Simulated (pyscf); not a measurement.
Optimised with ωB97X-D3(BJ)/def2-SVP in PySCF. MP2 and CC: frozen core, UHF for open shells. ΔMP2 is the change of the MP2 total energy from the triple- to the quadruple-zeta basis.

Task: Estimate the classical barrier height and the reaction energy of H₃C–Ga(OH)–OH -> methane (CH₄) + O=Ga–OH at CCSD(T)/def2-TZVPP + ΔMP2(QZVPP). The step runs on the singlet surface, breaks C–Ga, H–O and forms C–H; take the reactant's lowest structure found as zero (it keeps a small imaginary mode of 29i cm⁻¹, so it is not a strict minimum).

Result: ΔE‡ = 326.6 kJ/mol, ΔE = +219.7 kJ/mol. Zero-point energy shifts the barrier by -14.7 kJ/mol. It is an elimination, with an imaginary mode of 1623i cm⁻¹. On the reactant side the descent ends in a point that may be a rotor saddle (no frequency run), 9.0 kJ/mol over the lowest structure found and 320.6 kJ/mol under the saddle at ωB97X-D3(BJ)/def2-TZVP. At the saddle there is also a short Ga–H contact that neither side keeps. The same reactants have a lower exit, to H₃C–Ga=O + H₂O (highest point, the separated products, at +254.8 kJ/mol at ωB97M-D3(BJ)/def2-TZVP, against +324.4 kJ/mol here). One saddle was located; it need not be the lowest between these sides. The CCSD(T) − MP2 part came from the unnamed code, without density fitting, on the same reference. The frozen core leaves the outer d or s,p core shells of the metals and heavy elements correlated in the MP2 and CC values, and def2-TZVPP describes them poorly, which can shift differences by a few kcal/mol. Elements up to Kr have no core potential and no relativistic terms here.
